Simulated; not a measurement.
Input file:

```yaml
crystal:
  periodic: [false, false, false]
  atoms:
    - {symbol: Cl, position_ang: [0.000000, 0.000000, -1.298267]}
    - {symbol: H, position_ang: [0.000000, 0.000000, -0.019467]}
    - {symbol: H, position_ang: [0.000000, 0.000000, 1.317733]}
basis:
  gaussian: {orbitals: "6-31G*"}
magnetization: {spin_polarized: true, initial_magnetization: 1}
correlation: {method: ccsd_t, electrons: outside_noble_gas}
scf: {lower_state_search: off}
```

```sh
$ dft run in.yaml --threads 1 --pin off --events-out ev --progress --plain --max-ram 2393MiB
```

Log:

```
these checks for a lower state are left out or cut short: stability, starts, cluster_reference, orbital_swaps, neighbouring_geometries, increment
228 factors; integrals over basis functions are off by at most 9.1e-4 eV
mean field evaluation 1: about -12531.0569 eV, gradient 9.6e0 eV
mean field evaluation 2: about -12531.0591 eV, gradient 9.6e0 eV
mean field evaluation 4: about -12532.0586 eV, gradient 1.4e0 eV
mean field evaluation 8: about -12532.0906 eV, gradient 2.0e-3 eV
mean field -12532.09056273 eV, -460.5458336244 hartree, gradient 2.6e-6 eV, S^2 0.755703; 0 other end points of the search recorded, 0 dependent functions left out
5 core orbitals not correlated: weight in the atoms' cores, before any rotation towards them, 1.000 or more for the frozen orbitals, at most 0.000 for the correlated occupied ones
reference -12532.09056273 eV, -460.5458336244 hartree; 5, 4 occupied and 13, 14 virtual orbitals, 228 factors
second order -3.63778130 eV of doubles, -0.00000000 eV of singles
cycle   1  -3.99724219 eV  change   -3.6e-1 eV  update   3.5e-2
cycle   2  -4.09538813 eV  change   -9.8e-2 eV  update   1.2e-2
cycle   3  -4.10479377 eV  change   -9.4e-3 eV  update   4.2e-3
cycle   4  -4.10500080 eV  change   -2.1e-4 eV  update   1.8e-3
cycle   5  -4.10528050 eV  change   -2.8e-4 eV  update   6.6e-4
cycle   6  -4.10538461 eV  change   -1.0e-4 eV  update   2.3e-4
cycle   7  -4.10540778 eV  change   -2.3e-5 eV  update   6.7e-5
cycle   8  -4.10540481 eV  change    3.0e-6 eV  update   2.0e-5
cycle   9  -4.10540251 eV  change    2.3e-6 eV  update   5.1e-6
perturbative correction -0.06596663 eV, -0.0024242289 hartree
Total energy: -12536.26193187 eV, -460.6991286127 hartree
Checks for a lower state left out: stability, starts, cluster_reference, orbital_swaps, neighbouring_geometries, increment
```

Ran on 1 thread of Intel Xeon 6975P-C, shared host: 0.27 s wall, 0.09 GiB peak host memory.
